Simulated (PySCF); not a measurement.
PySCF input:

```python
from pyscf import gto, scf, dft

mol = gto.M(
    atom='''
    C     1.33588083    0.17663357    0.00811228
    C     0.05820264    0.43851080   -0.00811815
    H     2.26699010    0.71990471    0.00550453
    H    -0.25405481    1.48851309   -0.03147361
    C    -1.05503693   -0.57138509    0.00208581
    H    -0.66476666   -1.58771845    0.02545578
    H    -1.69884812   -0.42434069    0.87312388
    H    -1.68359975   -0.45891440   -0.88509024
    ''',
    basis='def2-tzvpd',
    charge=0,
    spin=1,
    verbose=4,
)

mf = dft.UKS(mol, xc='m06l').density_fit(auxbasis='def2-universal-jkfit')
mf.grids.level = 4
mf.conv_tol = 1e-9
mf.max_cycle = 100
mf.max_memory = 1500
mf.kernel()
if not mf.converged:
    mf = mf.newton()
    mf.kernel(mf.make_rdm1())
for _ in range(2):
    mo, _, stable, _ = mf.stability(return_status=True)
    if stable:
        break
    mf.kernel(mf.make_rdm1(mo, mf.mo_occ))
mf.analyze()
```

Problem. Which total energy does the run end on?

Solution. -117.24567 Eh (M06-L/def2-TZVPD).
